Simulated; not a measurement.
# AlClO (SMILES [O]=[Al][Cl]): B3LYP/STO-3G

What is the vertical singlet–triplet gap of AlClO at B3LYP/STO-3G? 

Program for the calculation: unnamed code.

66 further runs of the same task are left out: 6 that didn't finish, 60 set aside as unsound or not needed.

## (1) The molecule

AlClO has 3 atoms, charge 0, and is taken as a singlet. As SMILES, `[O]=[Al][Cl]`. Geometry: a GFN2-xTB relaxation, a rough one for these elements and not checked as a minimum.

Bond lengths: O1–Al2 1.566 Å, Al2–Cl3 2.014 Å. Angles: O1–Al2–Cl3 180.0°.

## (2) The energy at B3LYP/STO-3G

File molecule.yaml:

```yaml
crystal:
  periodic: [false, false, false]
  atoms:
    - {symbol: O, position_ang: [0.107470, 1.694260, 0.245960]}
    - {symbol: Al, position_ang: [0.009340, 0.147220, 0.021380]}
    - {symbol: Cl, position_ang: [-0.116820, -1.841490, -0.267330]}
basis:
  gaussian:
    orbitals: STO-3G
accuracy: high
hamiltonian:
  xc: {name: B3LYP}
```

Started as:

```console
$ dft run molecule.yaml --threads 1 --pin off --max-ram 2610MiB --events-out events.jsonl --progress --plain --runs-dir runs
```

The log of the run:

```text
Warning: RAYON_NUM_THREADS=1 ignored (pool sized by the plan → 1); use --threads N
Functional definition: B3LYP
  name "B3LYP"
  parameter a0 = 0.2
  parameter ax = 0.72
  parameter ac = 0.81
  exchange = (1 - a0 - ax)*slater_x + ax*b88_x + a0*exact_x
  correlation = (1 - ac)*vwn_rpa_c + ac*lyp_c
396 factors; integrals over basis functions are off by at most 1.7e-8 eV
mean field evaluation 1: about -20913.0350 eV, gradient 4.5e1 eV
mean field evaluation 2: about -20760.3822 eV, gradient 1.9e2 eV
mean field evaluation 4: about -20922.1515 eV, gradient 1.0e1 eV
mean field evaluation 8: about -20922.4780 eV, gradient 1.5e-2 eV
mean field evaluation 16: about -20922.4662 eV, gradient 1.4e-5 eV
mean field -20922.46618728 eV, -768.8864506256 hartree, gradient 5.2e-8 eV, S^2 0.000000; 0 other end points of the search recorded, 0 dependent functions left out
reference -20922.46621041 eV, -768.8864514755 hartree; 19, 19 occupied and 4, 4 virtual orbitals, 396 factors
Total energy: -20922.46621041 eV, -768.8864514755 hartree
```

It took 0.92 s on 1 thread of Arm Neoverse V2, shared host; peak memory 0.093 GiB.

## (3) The triplet, same level

File molecule.yaml:

```yaml
crystal:
  periodic: [false, false, false]
  atoms:
    - symbol: O
      position_ang: [0.107470, 1.694260, 0.245960]
    - symbol: Al
      position_ang: [0.009340, 0.147220, 0.021380]
    - symbol: Cl
      position_ang: [-0.116820, -1.841490, -0.267330]
basis:
  gaussian:
    orbitals: STO-3G
magnetization:
  spin_polarized: true
  initial_magnetization: 2
hamiltonian:
  xc: {name: B3LYP}
accuracy: high
```

Started as:

```console
$ dft run molecule.yaml --threads 1 --pin off --max-ram 2610MiB --events-out events.jsonl --progress --plain --runs-dir runs
```

The log of the run:

```text
Warning: RAYON_NUM_THREADS=1 ignored (pool sized by the plan → 1); use --threads N
[... 7 set-up lines as earlier in the session ...]
396 factors; integrals over basis functions are off by at most 1.7e-8 eV
mean field evaluation 1: about -20916.9772 eV, gradient 1.4e1 eV
mean field evaluation 2: about -20916.2903 eV, gradient 1.9e1 eV
mean field evaluation 4: about -20918.8593 eV, gradient 7.0e-1 eV
mean field evaluation 8: about -20918.8693 eV, gradient 1.1e-3 eV
mean field evaluation 16: about -20918.8693 eV, gradient 9.6e-7 eV
mean field -20918.86933594 eV, -768.7542687769 hartree, gradient 1.8e-8 eV, S^2 2.001535; 0 other end points of the search recorded, 0 dependent functions left out
reference -20918.86935926 eV, -768.7542696340 hartree; 20, 18 occupied and 3, 5 virtual orbitals, 396 factors
Total energy: -20918.86935926 eV, -768.7542696340 hartree
```

Run time: 8.1 s. Hardware: 1 thread of Arm Neoverse V2, shared host; peak memory 0.14 GiB.

## (4) Outcome

Level: B3LYP/STO-3G.

```
                                        quantity          value
                           singlet: total energy  -768.88645 Eh
                           triplet: total energy  -768.75427 Eh
                                   triplet: ⟨S²⟩          2.002
vertical energy of the triplet above the singlet       3.597 eV
```

**Reading.** At this shape the triplet lies 3.60 eV (347 kJ/mol) above the singlet. In a minimal basis such a difference can be off by several eV, whatever the method.
